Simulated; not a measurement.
Results of PBE (PAW) for rhombohedral A7 Sb.

Numerical settings: plane-wave cutoff 520 eV, 18×18×18 k mesh, Fermi–Dirac smearing of width 0.075 eV, scalar-relativistic PAW data made under PBE.

Computed at the level's own relaxed cell.

```xyz
2
Lattice="2.1872 1.2628 3.8449 -2.1872 1.2628 3.8449 0.0000 -2.5255 3.8449" Properties=species:S:1:pos:R:3 pbc="T T T"
Sb     0.0000     0.0000     8.8496
Sb     0.0000     0.0000     2.6851
```

Question: Give the elastic tensor (Voigt notation, GPa, ions relaxed, in the Cartesian axes of the cell as printed).

Answer: 
```
   83.8    25.3    19.6   -15.5     0.0     0.0
   25.3    83.8    19.6    15.5     0.0     0.0
   19.6    19.6    33.2     0.0     0.0     0.0
  -15.5    15.5     0.0    26.5     0.0     0.0
    0.0     0.0     0.0     0.0    26.5   -15.5
    0.0     0.0     0.0     0.0   -15.5    29.3
```

Note: the cell comes from a level without a dispersion term, which matters for the spacing of layers, chains or molecules.
